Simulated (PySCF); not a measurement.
CHO, charge -1, singlet, at the geometry of the source list; CCSD(T)/cc-pVTZ (PySCF).

Input for PySCF:
```python
from pyscf import gto, scf, cc

mol = gto.M(
    atom='''
O     0.00000000    0.31146300    1.00926000
C     0.00000000    0.31146300   -0.21085500
H     0.00000000   -0.62292700   -0.79840500
''',
    basis='cc-pvtz',
    charge=-1,
    verbose=4,
    max_memory=1800,
)

mf = scf.RHF(mol)
mf.kernel()

mycc = cc.CCSD(mf, frozen=2)
mycc.kernel()
et = mycc.ccsd_t()
print('E(CCSD(T)) = %.10f' % (mycc.e_tot + et))
```

Task: Predict the main parts of the log of this PySCF run.

Result: 
```
PySCF version 2.14.0

[INPUT] verbose = 4
[INPUT] num. atoms = 3
[INPUT] num. electrons = 16
[INPUT] charge = -1
[INPUT] spin (= nelec alpha-beta = 2S) = 0
[INPUT] symmetry False subgroup None
[INPUT] Mole.unit = angstrom
[INPUT] Symbol           X                Y                Z      unit          X                Y                Z       unit  Magmom
[INPUT]  1 O      0.000000000000   0.311463000000   1.009260000000 AA    0.000000000000   0.588579767935   1.907224988479 Bohr   0.0
[INPUT]  2 C      0.000000000000   0.311463000000  -0.210855000000 AA    0.000000000000   0.588579767935  -0.398458201995 Bohr   0.0
[INPUT]  3 H      0.000000000000  -0.622927000000  -0.798405000000 AA    0.000000000000  -1.177161425597  -1.508766786483 Bohr   0.0

nuclear repulsion = 25.7751230965647
number of shells = 24
number of NR pGTOs = 100
number of NR cGTOs = 74
basis = cc-pvtz
ecp = {}

******** <class 'pyscf.scf.hf.RHF'> ********
method = RHF
initial guess = minao
damping factor = 0
level_shift factor = 0
DIIS = <class 'pyscf.scf.diis.CDIIS'>
diis_start_cycle = 1
diis_space = 8
diis_damp = 0
SCF conv_tol = 1e-09
SCF conv_tol_grad = None
SCF max_cycles = 50
direct_scf = True
direct_scf_tol = 1e-13
Set gradient conv threshold to 3.16228e-05
Initial guess from minao.
init E= -113.265771635496
  HOMO = -0.108406320804789  LUMO = 0.00703975854388617  gap/eV = 3.14145
cycle= 1 E= -113.15918066355  delta_E= 0.107  |g|= 0.61  |ddm|= 1.92
  HOMO = 0.0551988451240408  LUMO = 0.374517615790371  gap/eV = 8.68911
cycle= 2 E= -113.195060781625  delta_E= -0.0359  |g|= 0.503  |ddm|=  1.5
  HOMO = 0.00949198619503733  LUMO = 0.389272562029985  gap/eV = 10.33436
cycle= 3 E= -113.237170274785  delta_E= -0.0421  |g|= 0.0373  |ddm|= 0.45
  HOMO = -0.00230892103768277  LUMO = 0.390007865552185  gap/eV = 10.67548
cycle= 4 E= -113.237826346048  delta_E= -0.000656  |g|= 0.0116  |ddm|= 0.064
  HOMO = 3.29335394795294e-05  LUMO = 0.390162171295113  gap/eV = 10.61596
cycle= 5 E= -113.237904189528  delta_E= -7.78e-05  |g|= 0.00458  |ddm|= 0.0254
  HOMO = -0.000769864345826932  LUMO = 0.389953180733041  gap/eV = 10.63212
cycle= 6 E= -113.237923262676  delta_E= -1.91e-05  |g|= 0.00217  |ddm|= 0.0283
  HOMO = -0.000561358809910928  LUMO = 0.389976748878039  gap/eV = 10.62708
cycle= 7 E= -113.237927471848  delta_E= -4.21e-06  |g|= 0.00054  |ddm|= 0.0185
  HOMO = -0.000610351380194274  LUMO = 0.389951609513821  gap/eV = 10.62773
cycle= 8 E= -113.237927686696  delta_E= -2.15e-07  |g|= 0.000108  |ddm|= 0.00498
  HOMO = -0.000604243909865687  LUMO = 0.389948007199969  gap/eV = 10.62747
cycle= 9 E= -113.237927696669  delta_E= -9.97e-09  |g|= 3.05e-05  |ddm|= 0.000752
  HOMO = -0.000603967143520734  LUMO = 0.389945810859716  gap/eV = 10.62740
cycle= 10 E= -113.23792769758  delta_E= -9.11e-10  |g|= 7.25e-06  |ddm|= 0.000221
  HOMO = -0.000603329304954769  LUMO = 0.389945947264986  gap/eV = 10.62739
Extra cycle  E= -113.23792769763  delta_E= -4.99e-11  |g|= 3.69e-06  |ddm|= 4.66e-05
converged SCF energy = -113.23792769763

******** <class 'pyscf.cc.ccsd.CCSD'> ********
CC2 = 0
CCSD nocc = 6, nmo = 72
frozen orbitals 2
max_cycle = 50
direct = 0
conv_tol = 1e-07
conv_tol_normt = 1e-05
diis_space = 6
diis_start_cycle = 0
diis_start_energy_diff = 1e+09
Init t2, MP2 energy = -113.632410639912  E_corr(MP2) -0.394482942282657
Init E_corr(CCSD) = -0.394482942291931
cycle = 1  E_corr(CCSD) = -0.389859909973994  dE = 0.00462303232  norm(t1,t2) = 0.0584352
cycle = 2  E_corr(CCSD) = -0.40268461548634  dE = -0.0128247055  norm(t1,t2) = 0.0224678
cycle = 3  E_corr(CCSD) = -0.402240298319789  dE = 0.000444317167  norm(t1,t2) = 0.0134604
cycle = 4  E_corr(CCSD) = -0.403960804175349  dE = -0.00172050586  norm(t1,t2) = 0.00613711
cycle = 5  E_corr(CCSD) = -0.404204186604018  dE = -0.000243382429  norm(t1,t2) = 0.00218355
cycle = 6  E_corr(CCSD) = -0.404022484136368  dE = 0.000181702468  norm(t1,t2) = 0.00103185
cycle = 7  E_corr(CCSD) = -0.403971597718748  dE = 5.08864176e-05  norm(t1,t2) = 0.000381975
cycle = 8  E_corr(CCSD) = -0.404012041719467  dE = -4.04440007e-05  norm(t1,t2) = 0.000166479
cycle = 9  E_corr(CCSD) = -0.404006703845838  dE = 5.33787363e-06  norm(t1,t2) = 7.90172e-05
cycle = 10  E_corr(CCSD) = -0.404008194838922  dE = -1.49099308e-06  norm(t1,t2) = 2.84995e-05
cycle = 11  E_corr(CCSD) = -0.404007199268337  dE = 9.95570584e-07  norm(t1,t2) = 1.08328e-05
cycle = 12  E_corr(CCSD) = -0.404006918755783  dE = 2.80512555e-07  norm(t1,t2) = 5.11759e-06
cycle = 13  E_corr(CCSD) = -0.404006801630925  dE = 1.17124858e-07  norm(t1,t2) = 2.84481e-06
cycle = 14  E_corr(CCSD) = -0.404006753697153  dE = 4.79337714e-08  norm(t1,t2) = 1.19824e-06
CCSD converged
E(CCSD) = -113.641934451327  E_corr = -0.4040067536971535
CCSD(T) correction = -0.0173381166841976
E(CCSD(T)) = -113.6592725680
```
